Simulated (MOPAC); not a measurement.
# C2H2ClNO (SMILES [H]/N=C(\Cl)C=O): PM3

What is the adiabatic ionisation energy of C2H2ClNO at PM3? 

The calculation is run with MOPAC 23.2.5.

23 further runs of the same task are left out: 2 that didn't finish, 21 set aside as unsound or not needed.

**1. Starting point**

C2H2ClNO: 7 atoms, total charge 0, spin state singlet. As SMILES, `[H]/N=C(\Cl)C=O`. All atoms were displaced at random from a relaxed shape. The run starts from this shape.

Bond lengths: N1–C2 1.255 Å, C2–Cl3 1.750 Å, C2–C4 1.508 Å, C4–O5 1.191 Å, N1–H6 0.997 Å, C4–H7 1.109 Å. Angles: N1–C2–Cl3 126.3°, N1–C2–C4 119.5°, Cl3–C2–C4 114.2°, C2–C4–O5 126.2°, C2–N1–H6 113.2°, C2–C4–H7 111.7°, O5–C4–H7 122.2°.

**2. A structure relaxation at PM3**

job.mop

```
GRADIENTS CYCLES=300 DISP MULLIK GNORM=0.01 PM3 AUX(PRECISION=6) T=10M THREADS=1
C2H2ClNO
N=C(Cl)C=O
N     -0.843165 1     0.993793 1     0.545286 1
C     -0.024766 1     0.056074 1     0.382083 1
Cl     0.784475 1    -0.845622 1     1.645250 1
C      0.301957 1    -0.408561 1    -1.014465 1
O      1.042489 1    -1.294711 1    -1.304855 1
H     -0.984578 1     1.230236 1     1.503800 1
H     -0.234364 1     0.187970 1    -1.780842 1
```

On the command line:

```bash
$ mopac job.mop
```

job.out:

```text
MOPAC v23.2.5
PM3 CALCULATION RESULTS
[...]
 *  GNORM      - EXIT WHEN GRADIENT NORM DROPS BELOW 0.010
[...]
           Empirical Formula: C2 H2 N O Cl  =     7 atoms
      MOLECULAR POINT GROUP   :   Cs
[...]
 CYCLE:     1 TIME:   0.000 TIME LEFT: 10.00M  GRAD.:   104.609 HEAT: -17.78294
[...]
 CYCLE:    33 TIME:   0.000 TIME LEFT: 10.00M  GRAD.:     0.088 HEAT: -20.38508
[...]
     SCF FIELD WAS ACHIEVED
[...]
                              SUM =        -20.38508 KCAL/MOL = FINAL HEAT OF FORMATION
          TOTAL ENERGY            =      -1039.72108 EV
          ELECTRONIC ENERGY       =      -2936.79480 EV
          CORE-CORE REPULSION     =       1897.07373 EV
          COSMO AREA              =        109.83 SQUARE ANGSTROMS
          COSMO VOLUME            =         95.31 CUBIC ANGSTROMS
          GRADIENT NORM           =          0.08759          =       0.03311 PER ATOM
          IONIZATION POTENTIAL    =         10.621847 EV
          HOMO LUMO ENERGIES (EV) =        -10.622 -0.628
          NO. OF FILLED LEVELS    =         14
          MOLECULAR WEIGHT        =         91.4969         POINT GROUP:  Cs
[...]
                             CARTESIAN COORDINATES
   1    N       -0.832159742     0.990927018     0.585617637
   2    C       -0.012832896     0.027837390     0.374685785
   3   Cl        0.777211933    -0.833240453     1.625622093
   4    C        0.290723071    -0.391948704    -1.036763733
   5    O        1.045373377    -1.301576884    -1.275022892
   6    H       -1.022753954     1.254877159     1.516979704
   7    H       -0.208043423     0.168062816    -1.844306704
           Empirical Formula: C2 H2 N O Cl  =     7 atoms
      MOLECULAR POINT GROUP   :   Cs
[...]
              NET ATOMIC CHARGES AND DIPOLE CONTRIBUTIONS
  ATOM NO.   TYPE          CHARGE      No. of ELECS.   s-Pop       p-Pop
    1          N          -0.033844        5.0338     1.56682     3.46702
    2          C          -0.217349        4.2173     1.29749     2.91986
    3         Cl           0.056275        6.9437     1.97992     4.96381
    4          C           0.313576        3.6864     1.19052     2.49590
    5          O          -0.278935        6.2789     1.85899     4.41995
    6          H           0.084134        0.9159     0.91587
    7          H           0.076142        0.9239     0.92386
 DIPOLE           X         Y         Z       TOTAL
 POINT-CHG.    -1.093     1.307     0.038     1.704
 HYBRID         0.048    -0.008     0.966     0.967
 SUM           -1.046     1.299     1.004     1.947
[...]
 * JOB ENDED NORMALLY *
[...]
```

Run time: 0.04 s. Hardware: 1 thread of Intel Xeon 6975P-C (Granite Rapids), shared host.

Step by step:

```
step  energy from the first frame kept (eV)  largest force (eV/Å)
   0                                 0.0000                3.0867
   2                                -0.0832                1.3838
   4                                -0.1049                0.3853
   6                                -0.1105                0.1757
   8                                -0.1118                0.1098
  10                                -0.1126                0.0364
  12                                -0.1128                0.0088
  14                                -0.1128                0.0097
  16                                -0.1128                0.0059
  18                                -0.1128                0.0021
  20                                -0.1128                0.0026
  22                                -0.1128                0.0016
  24                                -0.1128                0.0018
  26                                -0.1128                0.0020
  28                                -0.1128                0.0211
  30                                -0.1128                0.0036
  32                                -0.1128                0.0023
```

After the run. Bond lengths: N1–C2 1.282 Å, C2–Cl3 1.712 Å, C2–C4 1.504 Å, C4–O5 1.206 Å, N1–H6 0.987 Å, C4–H7 1.102 Å. Angles: N1–C2–Cl3 123.5°, N1–C2–C4 119.6°, Cl3–C2–C4 116.9°, C2–C4–O5 121.5°, C2–N1–H6 118.7°, C2–C4–H7 117.0°, O5–C4–H7 121.5°.

**3. The doublet cation: a geometry optimisation at PM3**

mol.mop

```
PM3 GNORM=0.05 CYCLES=300 UHF DOUBLET CHARGE=1 DISP THREADS=1 AUX(PRECISION=6)
C2H2ClNO

N     -0.832160 +1     0.990927 +1     0.585618 +1
C     -0.012833 +1     0.027837 +1     0.374686 +1
Cl     0.777212 +1    -0.833240 +1     1.625622 +1
C      0.290723 +1    -0.391949 +1    -1.036764 +1
O      1.045373 +1    -1.301577 +1    -1.275023 +1
H     -1.022754 +1     1.254877 +1     1.516980 +1
H     -0.208043 +1     0.168063 +1    -1.844307 +1
```

On the command line:

```bash
$ mopac mol.mop
```

mol.out:

```text
MOPAC v23.2.5
PM3 CALCULATION RESULTS
[...]
 *  GNORM      - EXIT WHEN GRADIENT NORM DROPS BELOW 0.050
[...]
           Empirical Formula: C2 H2 N O Cl  =     7 atoms
      MOLECULAR POINT GROUP   :   Cs
[...]
 CYCLE:     1 TIME:   0.000 TIME LEFT:  2.00D  GRAD.:    99.241 HEAT:  212.5077
[...]
 CYCLE:    41 TIME:   0.000 TIME LEFT:  2.00D  GRAD.:     0.047 HEAT:  198.3454
[...]
     SCF FIELD WAS ACHIEVED
[...]
                              SUM =        198.34535 KCAL/MOL = FINAL HEAT OF FORMATION
          TOTAL ENERGY            =      -1030.23603 EV
          ELECTRONIC ENERGY       =      -2927.24700 EV
          CORE-CORE REPULSION     =       1897.01097 EV
          COSMO AREA              =        109.93 SQUARE ANGSTROMS
          COSMO VOLUME            =         94.81 CUBIC ANGSTROMS
          GRADIENT NORM           =          0.04740          =       0.01792 PER ATOM
          IONIZATION POTENTIAL    =         15.747813 EV
          ALPHA SOMO LUMO (EV)    =        -15.759 -6.708
          BETA  SOMO LUMO (EV)    =        -15.748 -7.712
          NO. OF ALPHA ELECTRONS  =         14
          NO. OF BETA  ELECTRONS  =         13
          MOLECULAR WEIGHT        =         91.4969         POINT GROUP:  Cs
[...]
                             CARTESIAN COORDINATES
   1    N       -0.778796693     0.946743767     0.761007214
   2    C        0.013390761     0.000831158     0.465717629
   3   Cl        0.825682479    -0.902605097     1.590476973
   4    C        0.276065148    -0.377198893    -1.045638974
   5    O        1.025872885    -1.268859080    -1.270146186
   6    H       -1.415374971     1.688608541     0.718354332
   7    H       -0.264058200     0.222387430    -1.794108519
           Empirical Formula: C2 H2 N O Cl  =     7 atoms
      MOLECULAR POINT GROUP   :   Cs
[...]
              NET ATOMIC CHARGES AND DIPOLE CONTRIBUTIONS
  ATOM NO.   TYPE          CHARGE      No. of ELECS.   s-Pop       p-Pop
    1          N           0.372382        4.6276     1.31026     3.31735
    2          C          -0.306978        4.3070     1.35518     2.95180
    3         Cl           0.420711        6.5793     1.98076     4.59853
    4          C           0.319920        3.6801     1.21140     2.46868
    5          O          -0.130941        6.1309     1.84954     4.28140
    6          H           0.196117        0.8039     0.80388
    7          H           0.128788        0.8712     0.87121
 DIPOLE           X         Y         Z       TOTAL
 POINT-CHG.    -3.381     4.000     0.617     5.274
 HYBRID        -0.742     0.862    -0.148     1.147
 SUM           -4.123     4.862     0.469     6.392
[...]
                    (S**2)  =    0.799323
[...]
 * JOB ENDED NORMALLY *
[...]
```

It took 0.08 s on 1 thread of Intel Xeon 6975P-C (Granite Rapids), shared host.

Step by step:

```
step  energy from the first frame kept (eV)  largest force (eV/Å)
   0                                 0.0000                2.8726
   2                                -0.2121                3.5566
   4                                -0.3583                1.7565
   6                                -0.4387                0.8665
   8                                -0.4970                0.7185
  10                                -0.5658                0.8393
  12                                -0.5859                0.4342
  14                                -0.6024                0.2869
  16                                -0.6042                0.0570
  18                                -0.6052                0.1768
  20                                -0.6072                0.1130
  22                                -0.6089                0.1238
  24                                -0.6106                0.0949
  26                                -0.6114                0.0533
  28                                -0.6124                0.0795
  30                                -0.6133                0.0876
  32                                -0.6140                0.0458
  34                                -0.6141                0.0108
  36                                -0.6141                0.0028
  38                                -0.6141                0.0023
  40                                -0.6141                0.0017
```

After the run. Bond lengths: N1–C2 1.269 Å, C2–Cl3 1.656 Å, C2–C4 1.580 Å, C4–O5 1.186 Å, N1–H6 0.978 Å, C4–H7 1.101 Å. Angles: N1–C2–Cl3 123.7°, N1–C2–C4 120.3°, Cl3–C2–C4 116.0°, C2–C4–O5 117.8°, C2–N1–H6 164.0°, C2–C4–H7 116.0°, O5–C4–H7 126.2°.

**4. What came out**

At PM3:

| quantity | value |
| --- | --- |
| run 1, PM3: total energy at the end | -38.20904 Eh |
| run 1, PM3: dipole moment | 1.95 D |
| run 1, PM3: HOMO energy | -10.62 eV |
| run 1, PM3: LUMO energy | -0.63 eV |
| run 1, PM3: HOMO–LUMO gap | 9.99 eV |
| run 1, PM3: heat of formation | -20.4 kcal/mol |
| doublet cation: total energy at the end | -37.86048 Eh |
| doublet cation: HOMO energy (over α and β) | -15.75 eV |
| doublet cation: LUMO energy (over α and β) | -7.71 eV |
| doublet cation: heat of formation | 198.3 kcal/mol |
| doublet cation: ⟨S²⟩ | 0.799 |
| adiabatic ionisation energy (to the doublet cation, no zero-point term) | 9.485 eV |

The adiabatic ionisation energy (to the doublet cation, no zero-point term) is 9.49 eV (219 kcal/mol). The optimisation (run 1, PM3) took 32 steps and changed the energy by -0.113 eV. The optimisation (doublet cation) took 40 steps and changed the energy by -0.614 eV.
